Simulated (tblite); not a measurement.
C4H7OS (doublet state).
Numbering: `[CH3:1][S:2][C:3]1[CH2:4][CH2:5][O:6]1` (hydrogens: H7, H8, H9 on C1; H10, H11 on C4; H12, H13 on C5)

Cartesian coordinates in Å at the GFN2-xTB level; atoms count from 1:
```xyz
13
C4H7OS angstrom
C      2.5054    0.0980   -0.4519
S      1.2136    1.2664    0.0783
C     -0.1523    0.3541   -0.4673
C     -1.6047    0.6669   -0.2346
C     -1.6962   -0.8355    0.0574
O     -0.2906   -1.0009   -0.1400
H      2.5929    0.1308   -1.5337
H      2.2202   -0.8949   -0.1199
H      3.4323    0.4108    0.0162
H     -2.1482    1.0121   -1.1133
H     -1.8282    1.3226    0.6066
H     -1.9782   -1.0992    1.0791
H     -2.2703   -1.4306   -0.6558
```

Method: GFN2-xTB as coded in tblite; computed harmonic values from a numerical Hessian at the method's own geometry, unscaled. Against measured fundamentals such values can be off by several per cent, at times by over 20. One conformer, not necessarily the lowest. Open shells enter through the occupations alone, without spin polarisation, and single modes of such species can be off by tens of per cent.

Harmonic wavenumbers (cm⁻¹): 69.1, 105.1, 135.8, 171.3, 329.6, 363.8, 548.5, 716.8, 792.2, 863.6, 938.7, 952.9, 993.4, 1017.9, 1041.7, 1106.9, 1108.8, 1136.4, 1166.3, 1228.3, 1259.3, 1306.4, 1437.8, 1442.3, 1443.4, 1467.9, 2949.0, 2969.2, 2974.0, 2992.9, 3032.9, 3050.2, 3067.7.

A = 6869, B = 1997, C = 1639 MHz; mass 103.022 u (most abundant isotopes); point group C1, symmetry number 1; spin multiplicity 2.

Question: What is the zero-point energy?

Answer: ½Σν̃ = 22090 cm⁻¹ = 264.25 kJ/mol.

Question: What is S at 350 K and 1 bar for an ideal gas of classical rigid rotors and harmonic oscillators?

Answer: Translation 169.99, rotation 115.22, vibration 85.38, spin (R ln 2) 5.76: S = 376.4 J/(mol K).

Question: And Cp and H(350 K) − H(0)?

Answer: Cp = 122.66 J/(mol K), of which vibrations give 89.40 (their classical limit is 33 R = 274.4); H(350 K) − H(0) = 27.22 kJ/mol without the zero-point energy, 15.58 from vibrations.

Question: Blend soft modes into free rotors: weight 1/[1 + (100 cm⁻¹/ν̃)⁴] for the oscillator and the rest for a rotor with moment μB/(μ + B), μ = h/(8π²ν), B = 10⁻⁴⁴ kg m². What vibrational entropy results?

Answer: 79.74 J/(mol K) in place of 85.38, which changes −T·S at 350 K by +1.98 kJ/mol.

Question: What must be added to the electronic energy to get the Gibbs energy at 350 K and 1 bar?

Answer: ZPE + [H(350 K) − H(0)] − T·S = 264.25 + 27.22 − 131.73 = 159.74 kJ/mol.

Question: How do the functions run with temperature in this model?

Answer: 
| T (K) | S (J/(mol K)) | Cp (J/(mol K)) | H − H(0) (kJ/mol) | G − H(0) (kJ/mol) | ln q(vib) |
| --- | --- | --- | --- | --- | --- |
| 50 | 233.0 | 47.6 | 1.91 | -9.74 | 0.22 |
| 100 | 271.0 | 62.2 | 4.69 | -22.41 | 0.97 |
| 298.15 | 357.9 | 108.0 | 21.24 | -85.47 | 4.12 |
| 373.15 | 384.4 | 129.1 | 30.13 | -113.31 | 5.27 |
| 500 | 426.8 | 160.7 | 48.59 | -164.79 | 7.22 |
| 750 | 500.9 | 204.4 | 94.66 | -281.00 | 11.02 |
| 1000 | 563.8 | 232.4 | 149.48 | -414.29 | 14.63 |

q(vib) and H(0) count from the zero-point level.

Question: Which modes carry the vibrational entropy at 350 K?

Answer: 69.1 cm⁻¹: 18.81; 105.1 cm⁻¹: 15.36; 135.8 cm⁻¹: 13.27; 171.3 cm⁻¹: 11.40; 329.6 cm⁻¹: 6.40; 363.8 cm⁻¹: 5.70 J/(mol K); the other 27 give 14.45 together.

Hindered rotation and anharmonicity are outside this model. Other conformers, if any are populated, would add a mixing term that is left out. The structure is chiral; the term R ln 2 for an equal mix with its mirror image is left out.

The run took 1.7 s wall, 0.91 s CPU on one thread, Intel Xeon at 2.50 GHz (x86_64), no GPU (shared host). The figure is for the frequency step alone.
